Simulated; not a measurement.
Nudged elastic band run: BH5S

Input:

```yaml
crystal:
  periodic: [false, false, false]
  atoms:
    - { symbol: B, position_ang: [0.031547, 0.009442, 0.078109] }
    - { symbol: H, position_ang: [0.34364, 0.682369, 1.040534] }
    - { symbol: H, position_ang: [0.85319, -0.00972, -0.816867] }
    - { symbol: H, position_ang: [-1.133524, 0.042976, -0.253876] }
    - { symbol: S, position_ang: [0.325453, -1.866841, 0.858094] }
    - { symbol: H, position_ang: [-0.235808, -2.679739, -0.071053] }
    - { symbol: H, position_ang: [-0.720499, -2.015685, 1.708358] }
basis:
  gaussian: { orbitals: def2-SVP }
hamiltonian:
  xc: b3lyp
neb:
  order_check: false
  images: 9
  f_tol: 0.05
  max_iterations: 60
  final_atoms:
    - { symbol: B, position_ang: [0.04824102, -0.46270491, -1.10343829] }
    - { symbol: H, position_ang: [-0.18959795, -0.37137856, 3.7034097] }
    - { symbol: H, position_ang: [0.93644347, 0.32608499, -1.28692179] }
    - { symbol: H, position_ang: [-1.05249509, -0.31937043, -1.56151175] }
    - { symbol: S, position_ang: [0.46525693, -1.87232869, -0.10362221] }
    - { symbol: H, position_ang: [-0.72957314, -2.51127662, -0.11261773] }
    - { symbol: H, position_ang: [-0.01427625, -0.62622377, 3.00800107] }
  initial_path:
    images:
      - { positions_ang: [[0.031547, 0.009442, 0.078109], [0.34364, 0.682369, 1.040534], [0.85319, -0.00972, -0.816867], [-1.133524, 0.042976, -0.253876], [0.325453, -1.866841, 0.858094], [-0.235808, -2.679739, -0.071053], [-0.720499, -2.015685, 1.708358]] }
      - { positions_ang: [[0.01138745, 0.00878236, 0.06372921], [0.26442335, 0.54480617, 1.14164214], [0.87286279, 0.0104425, -0.77336258], [-1.1274278, 0.02041083, -0.31872689], [0.29865524, -1.90583455, 0.82216755], [-0.29060413, -2.72827849, -0.09174965], [-0.56529789, -1.78752682, 1.69959922]] }
      - { positions_ang: [[-0.00877209, 0.00812272, 0.04934942], [0.18520669, 0.40724333, 1.24275029], [0.89253557, 0.030605, -0.72985816], [-1.1213316, -0.00215433, -0.38357777], [0.27185748, -1.9448281, 0.78624109], [-0.34540027, -2.77681798, -0.11244631], [-0.41009679, -1.55936864, 1.69084044]] }
      - { positions_ang: [[-0.02893164, 0.00746307, 0.03496963], [0.10599004, 0.2696805, 1.34385843], [0.91220836, 0.05076751, -0.68635374], [-1.11523539, -0.0247195, -0.44842866], [0.24505971, -1.98382165, 0.75031464], [-0.4001964, -2.82535747, -0.13314296], [-0.25489568, -1.33121046, 1.68208167]] }
      - { positions_ang: [[-0.04909119, 0.00680343, 0.02058984], [0.02677339, 0.13211766, 1.44496657], [0.93188115, 0.07093001, -0.64284932], [-1.10913919, -0.04728466, -0.51327955], [0.21826195, -2.0228152, 0.71438819], [-0.45499254, -2.87389696, -0.15383962], [-0.09969457, -1.10305228, 1.67332289]] }
      - { positions_ang: [[-0.06925073, 0.00614379, 0.00621005], [-0.05244327, -0.00544517, 1.54607472], [0.95155393, 0.09109251, -0.5993449], [-1.10304299, -0.06984983, -0.57813043], [0.19146419, -2.06180875, 0.67846173], [-0.50978867, -2.92243645, -0.17453627], [0.05550654, -0.8748941, 1.66456411]] }
      - { positions_ang: [[-0.04575238, -0.08762595, -0.21571962], [-0.0798742, -0.07863185, 1.97754171], [0.94853184, 0.138091, -0.73686028], [-1.09293341, -0.11975395, -0.7748067], [0.24622274, -2.02391274, 0.52204495], [-0.55374556, -2.84020449, -0.16215256], [0.04154998, -0.82516003, 1.9332515]] }
      - { positions_ang: [[-0.02225403, -0.18139569, -0.43764929], [-0.10730514, -0.15181853, 2.40900871], [0.94550975, 0.1850895, -0.87437566], [-1.08282383, -0.16965807, -0.97148296], [0.30098129, -1.98601672, 0.36562816], [-0.59770246, -2.75797252, -0.14976886], [0.02759342, -0.77542597, 2.20193889]] }
      - { positions_ang: [[0.00124432, -0.27516543, -0.65957896], [-0.13473608, -0.2250052, 2.84047571], [0.94248766, 0.232088, -1.01189104], [-1.07271425, -0.21956219, -1.16815922], [0.35573983, -1.94812071, 0.20921137], [-0.64165935, -2.67574056, -0.13738515], [0.01363687, -0.7256919, 2.47062629]] }
      - { positions_ang: [[0.02474267, -0.36893517, -0.88150862], [-0.16216702, -0.29819188, 3.2719427], [0.93946557, 0.27908649, -1.14940641], [-1.06260467, -0.26946631, -1.36483548], [0.41049838, -1.9102247, 0.05279458], [-0.68561624, -2.59350859, -0.12500144], [-0.00031969, -0.67595784, 2.73931368]] }
      - { positions_ang: [[0.04824102, -0.46270491, -1.10343829], [-0.18959795, -0.37137856, 3.7034097], [0.93644347, 0.32608499, -1.28692179], [-1.05249509, -0.31937043, -1.56151175], [0.46525693, -1.87232869, -0.10362221], [-0.72957314, -2.51127662, -0.11261773], [-0.01427625, -0.62622377, 3.00800107]] }
```

Run as:

```bash
$ dft run input.yaml --threads 1 --pin off --max-ram 2048MiB --backend cpu --events-out ev --progress --plain --runs-dir out
```

Output, in part (warnings, iteration lines, the closing report on the highest movable image, with atoms numbered from 0):

```
NEB end point (image 0): max|allowed force component| = 6.095e-3 eV/Å (the criterion of neb.relax_end_points is 1.000e-2)
NEB end point (image 10): max|allowed force component| = 4.193e-3 eV/Å (the criterion of neb.relax_end_points is 1.000e-2)
NEB iter   1: max|band force component| = 5.215e0 eV/Å  barrier→ = 2.9981 eV  barrier← = 3.2934 eV  Δτ_max = 0.1964 Å  (244 SCF iters)
NEB iter   2: max|band force component| = 3.544e0 eV/Å  barrier→ = 1.9567 eV  barrier← = 2.2520 eV  Δτ_max = 0.2000 Å  (227 SCF iters)
NEB iter   3: max|band force component| = 1.505e0 eV/Å  barrier→ = 0.9979 eV  barrier← = 1.2932 eV  Δτ_max = 0.2000 Å  (223 SCF iters)
NEB iter   4: max|band force component| = 2.023e0 eV/Å  barrier→ = 0.9262 eV  barrier← = 1.2216 eV  Δτ_max = 0.1004 Å  (220 SCF iters)
NEB iter   5: max|band force component| = 1.924e0 eV/Å  barrier→ = 0.8114 eV  barrier← = 1.1068 eV  Δτ_max = 0.0500 Å  (210 SCF iters)
NEB iter   6: max|band force component| = 5.184e-1 eV/Å  barrier→ = 0.7521 eV  barrier← = 1.0474 eV  Δτ_max = 0.1005 Å  (199 SCF iters)
NEB iter   7: max|band force component| = 5.338e-1 eV/Å  barrier→ = 0.6925 eV  barrier← = 0.9878 eV  Δτ_max = 0.0505 Å  (202 SCF iters)
NEB iter   8: max|band force component| = 6.341e-1 eV/Å  barrier→ = 0.6836 eV  barrier← = 0.9789 eV  CI = image 4  Δτ_max = 0.0998 Å  (193 SCF iters)
NEB iter   9: max|band force component| = 2.879e-1 eV/Å  barrier→ = 0.7468 eV  barrier← = 1.0421 eV  CI = image 4  Δτ_max = 0.1963 Å  (200 SCF iters)
NEB iter  10: max|band force component| = 2.310e-1 eV/Å  barrier→ = 0.7367 eV  barrier← = 1.0320 eV  CI = image 4  Δτ_max = 0.1971 Å  (202 SCF iters)
NEB iter  11: max|band force component| = 2.718e-1 eV/Å  barrier→ = 0.7328 eV  barrier← = 1.0281 eV  CI = image 4  Δτ_max = 0.0995 Å  (206 SCF iters)
NEB iter  12: max|band force component| = 1.510e-1 eV/Å  barrier→ = 0.7318 eV  barrier← = 1.0271 eV  CI = image 4  Δτ_max = 0.1671 Å  (197 SCF iters)
NEB iter  13: max|band force component| = 2.291e-1 eV/Å  barrier→ = 0.7315 eV  barrier← = 1.0268 eV  CI = image 4  Δτ_max = 0.0243 Å  (185 SCF iters)
NEB iter  14: max|band force component| = 1.226e-1 eV/Å  barrier→ = 0.7315 eV  barrier← = 1.0268 eV  CI = image 4  Δτ_max = 0.0396 Å  (168 SCF iters)
NEB iter  15: max|band force component| = 5.058e-2 eV/Å  barrier→ = 0.7315 eV  barrier← = 1.0268 eV  CI = image 4  Δτ_max = 0.0247 Å  (165 SCF iters)
NEB iter  16: max|band force component| = 2.931e-2 eV/Å  barrier→ = 0.7315 eV  barrier← = 1.0268 eV  CI = image 4  Δτ_max = 0.0000 Å  (359 SCF iters)
Total energy: -11588.47943733 eV, -425.8687643685 hartree
Atom 0 at    -0.016979    -0.225736     0.080007 Å, force    -0.000026     0.000732    -0.001171 eV/Å
Atom 1 at    -0.243535     0.113781     1.301893 Å, force    -0.000033     0.000012     0.000265 eV/Å
Atom 2 at     1.009303     0.312719    -0.239114 Å, force     0.000116    -0.000132     0.000364 eV/Å
Atom 3 at    -1.045346    -0.129698    -0.532569 Å, force    -0.000138    -0.000281     0.000315 eV/Å
Atom 4 at     0.485601    -2.220263     0.320291 Å, force    -0.000044    -0.000303     0.000127 eV/Å
Atom 5 at    -0.774972    -2.712595     0.352976 Å, force     0.000038     0.000035    -0.000061 eV/Å
Atom 6 at     0.049926    -0.975406     1.259815 Å, force     0.000087    -0.000062     0.000162 eV/Å
Dipole moment:    -0.177780    -0.191904     0.227841 e Å
```

The forces met the threshold. The profile has 2 maxima (images 2, 4) with wells between them (image 3): this band takes more than one step, which may be the mechanism or a detour left from its start path. A vibrational analysis at the climbing image gives one clearly imaginary mode, 812i cm⁻¹: a first-order saddle point. The orbitals stay closed-shell, which can raise the energy where a bond breaks towards radicals; this wasn't checked here.

Final band (atoms are numbered from 1 in the order of the input):

```
image  path coordinate (Å)  energy (eV)  B1–H2 (Å)  S5–H7 (Å)  H2–H7 (Å)
    0                 0.00         0.00       1.22       1.36       2.98
    1                 1.01         0.07       1.21       1.35       2.74
    2                 2.01         0.21       1.21       1.37       3.46
    3                 3.02         0.18       1.21       1.35       2.18
    4                 4.02         0.73       1.29       1.62       1.13
    5                 4.76         0.20       1.81       2.34       0.78
    6                 5.50        -0.17       2.48       2.89       0.76
    7                 6.24        -0.27       3.13       3.41       0.76
    8                 6.97        -0.28       3.79       3.49       0.76
    9                 7.71        -0.29       4.32       3.41       0.76
   10                 8.45        -0.30       4.81       3.39       0.76
```

Run time: 2.5 min on 1 thread of Arm Neoverse V2, on a shared host, peak memory 0.11 GiB.
